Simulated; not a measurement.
# [CF3]+ (SMILES F[C+](F)F) at 6 levels

We compute a comparison of 6 runs (BHLYP/STO-3G, HSE06/STO-3G, PBE0/STO-3G, r2SCAN/STO-3G, CCSDTQ/STO-3G, CCSD(T)/STO-3G) of [CF3]+. 

The calculation is run with an electronic-structure code.

5 further runs of the same task are left out: 5 that didn't finish.

### Step 1. Starting point

[CF3]+: 4 atoms, total charge +1, spin state singlet. As SMILES, `F[C+](F)F`. The F3–C2 distance was set to 3.074 Å, away from the relaxed value. At this shape a bond of the SMILES string is far longer than usual.

Bond lengths: F1–C2 1.230 Å, C2–F4 1.230 Å. Angles: F1–C2–F4 120.0°.

### Step 2. The energy at BHLYP/STO-3G (run 1)

run.yaml

```yaml
crystal:
  periodic: [false, false, false]
  atoms:
    - {symbol: F, position_ang: [1.612872, 1.345534, 1.664516]}
    - {symbol: C, position_ang: [0.914272, 1.460134, 0.659116]}
    - {symbol: F, position_ang: [-0.609500, -0.973400, -0.439400]}
    - {symbol: F, position_ang: [0.825272, 2.548134, 0.093116]}
basis:
  gaussian:
    orbitals: STO-3G
hamiltonian:
  xc: {name: BHLYP}
total_charge: 1
accuracy: high
```

The run is started by

```
$ dft run run.yaml --threads 1 --pin off --max-ram 2610MiB --events-out events.jsonl --progress --plain --runs-dir runs
```

The log of the run:

```text
Warning: RAYON_NUM_THREADS=1 ignored (pool sized by the plan → 1); use --threads N
Functional definition: BHLYP
  name "BHLYP"
  parameter a = 0.5
  exchange = (1 - a)*b88_x + a*exact_x
  correlation = lyp_c
331 factors; integrals over basis functions are off by at most 4.0e-8 eV
mean field evaluation 1: about -9013.6977 eV, gradient 3.6e1 eV
mean field evaluation 2: about -8673.4165 eV, gradient 3.2e1 eV
mean field evaluation 4: about -9016.9022 eV, gradient 9.5e0 eV
mean field evaluation 8: about -9016.9022 eV, gradient 9.5e0 eV
mean field evaluation 16: about -9036.4922 eV, gradient 1.7e-3 eV
mean field -9036.49222219 eV, -332.0849640110 hartree, gradient 7.3e-9 eV, S^2 0.000000; 2 other end points of the search recorded, 0 dependent functions left out
reference -9036.49223397 eV, -332.0849644438 hartree; 16, 16 occupied and 4, 4 virtual orbitals, 331 factors
Total energy: -9036.49223397 eV, -332.0849644438 hartree
```

Wall time 1.1 s (1 thread of Arm Neoverse V2, shared host); peak memory 0.09 GiB.

### Step 3. A single-point energy at HSE06/STO-3G (run 2)

in.yaml

```yaml
crystal:
  periodic: [false, false, false]
  atoms:
    - {symbol: F, position_ang: [1.612872, 1.345534, 1.664516]}
    - {symbol: C, position_ang: [0.914272, 1.460134, 0.659116]}
    - {symbol: F, position_ang: [-0.609500, -0.973400, -0.439400]}
    - {symbol: F, position_ang: [0.825272, 2.548134, 0.093116]}
basis:
  gaussian:
    orbitals: STO-3G
total_charge: 1
hamiltonian:
  xc: hse06
accuracy: high
```

The run is started by

```
$ dft run in.yaml --threads 1 --pin off --max-ram 2610MiB --events-out events.jsonl --progress --plain --runs-dir runs
```

The log of the run:

```text
Warning: RAYON_NUM_THREADS=1 ignored (pool sized by the plan → 1); use --threads N
Functional definition: HSE06
  name "HSE06"
  parameter a = 0.25
  parameter omega = 0.11/bohr
  exchange = pbe_x - a*pbe_x_sr(omega) + a*exact_x_sr(omega)
  correlation = pbe_c
331 factors; integrals over basis functions are off by at most 4.0e-8 eV
51 factors; integrals over basis functions are off by at most 3.0e-10 eV
mean field evaluation 1: about -9010.3670 eV, gradient 2.9e1 eV
mean field evaluation 2: about -8667.7415 eV, gradient 2.9e1 eV
mean field evaluation 4: about -9011.8462 eV, gradient 9.7e0 eV
mean field evaluation 8: about -9011.8462 eV, gradient 9.7e0 eV
mean field evaluation 16: about -9032.4192 eV, gradient 4.7e-4 eV
mean field evaluation 32: about -9032.0635 eV, gradient 8.2e0 eV
mean field -9032.41919243 eV, -331.9352829282 hartree, gradient 2.2e-8 eV, S^2 0.000000; 4 other end points of the search recorded, 0 dependent functions left out
reference -9032.41919330 eV, -331.9352829603 hartree; 16, 16 occupied and 4, 4 virtual orbitals, 331 factors
Total energy: -9032.41919330 eV, -331.9352829603 hartree
```

It took 1.4 s on 1 thread of Arm Neoverse V2, shared host; peak memory 0.092 GiB.

### Step 4. A single-point energy at PBE0/STO-3G (run 3)

input.yaml

```yaml
basis:
  gaussian:
    orbitals: STO-3G
crystal:
  periodic: [false, false, false]
  atoms:
    - {symbol: F, position_ang: [1.612872, 1.345534, 1.664516]}
    - {symbol: C, position_ang: [0.914272, 1.460134, 0.659116]}
    - {symbol: F, position_ang: [-0.609500, -0.973400, -0.439400]}
    - {symbol: F, position_ang: [0.825272, 2.548134, 0.093116]}
accuracy: high
total_charge: 1
hamiltonian:
  xc: {name: PBE0}
```

The run is started by

```
$ dft run input.yaml --threads 1 --pin off --max-ram 2610MiB --events-out events.jsonl --progress --plain --runs-dir runs
```

The log of the run:

```text
Warning: RAYON_NUM_THREADS=1 ignored (pool sized by the plan → 1); use --threads N
Functional definition: PBE0
  name "PBE0"
[... 1 set-up line as earlier in the session ...]
  parameter kappa = 0.804
  parameter beta = 0.06672455060314922
  exchange = (1 - a)*pbe_x(kappa = kappa, mu = beta*pi^2/3) + a*exact_x
  correlation = pbe_c(beta = beta)
331 factors; integrals over basis functions are off by at most 4.0e-8 eV
mean field evaluation 1: about -9010.3532 eV, gradient 3.1e1 eV
mean field evaluation 2: about -8668.0791 eV, gradient 2.9e1 eV
mean field evaluation 4: about -9012.1375 eV, gradient 9.6e0 eV
mean field evaluation 8: about -9012.1374 eV, gradient 9.6e0 eV
mean field evaluation 16: about -9032.6824 eV, gradient 4.4e-4 eV
mean field evaluation 32: about -9032.3370 eV, gradient 7.9e0 eV
mean field -9032.68244506 eV, -331.9449572840 hartree, gradient 2.0e-8 eV, S^2 0.000000; 4 other end points of the search recorded, 0 dependent functions left out
reference -9032.68244572 eV, -331.9449573080 hartree; 16, 16 occupied and 4, 4 virtual orbitals, 331 factors
Total energy: -9032.68244572 eV, -331.9449573080 hartree
```

Run time: 1.1 s. Hardware: 1 thread of Arm Neoverse V2, shared host; peak memory 0.091 GiB.

Runs 4 to 5 aren't shown in full; the table further down has their settings and results.

### Step 5. The energy at CCSD(T)/STO-3G (run 6)

run.yaml

```yaml
crystal:
  periodic: [false, false, false]
  atoms:
    - symbol: F
      position_ang: [1.612872, 1.345534, 1.664516]
    - symbol: C
      position_ang: [0.914272, 1.460134, 0.659116]
    - symbol: F
      position_ang: [-0.609500, -0.973400, -0.439400]
    - symbol: F
      position_ang: [0.825272, 2.548134, 0.093116]
basis:
  gaussian:
    orbitals: STO-3G
correlation:
  method: ccsd_t
  frozen_orbitals: {C: 1, F: 1}
scf:
  omitted_lower_state_checks: [cluster_reference, increment]
accuracy: high
total_charge: 1
```

The run is started by

```
$ dft run run.yaml --threads 1 --pin off --max-ram 2610MiB --events-out events.jsonl --progress --plain --runs-dir runs
```

The log of the run:

```text
Warning: RAYON_NUM_THREADS=1 ignored (pool sized by the plan → 1); use --threads N
[... 14 lines left out ...]
4 core orbitals not correlated: weight in the atoms' cores, before any rotation towards them, 1.000 or more for the frozen orbitals, at most 0.000 for the correlated occupied ones
[... 54 lines left out ...]
WARN: these amplitudes may be one of several solutions (largest doubles amplitude 1.03, level shift 14.37 eV)
Total energy: -9014.05059560 eV, -331.2602494454 hartree
Checks for a lower state left out: cluster_reference, increment
```

It took 0.32 s on 1 thread of Arm Neoverse V2, shared host.

### Step 6. All runs side by side

```
run           level  frozen core orbitals  energy (Eh)  wall time
  1    BHLYP/STO-3G                     –  -332.084964      1.1 s
  2    HSE06/STO-3G                     –  -331.935283      1.4 s
  3     PBE0/STO-3G                     –  -331.944957      1.1 s
  4   r2SCAN/STO-3G                     –  -332.161118      3.3 s
  5   CCSDTQ/STO-3G                     4  -331.223864       33 s
  6  CCSD(T)/STO-3G                     4  -331.260249     0.32 s
```

### Step 7. What came out

| quantity | value |
| --- | --- |
| run 6: total energy | -331.26025 Eh |
| run 6: correlation energy (4 core orbitals frozen) | -409.0 mEh |
| run 6: (T) correction | -70.50 mEh |
| run 6: T1 diagnostic | 0.091 |

Totals of different functionals can't be ranked against each other. In run 6 the T1 diagnostic is large, so a single reference may not serve. In runs 5, 6 the log says that unrestricted orbitals would lower the reference, so the values rest on an unstable closed-shell determinant (other closed-shell runs at this shape may share the fault). In runs 1, 2, 3, 4, 5, 6 the basis is minimal, so the values are rough. All runs together took 40 s, the longest 33 s.
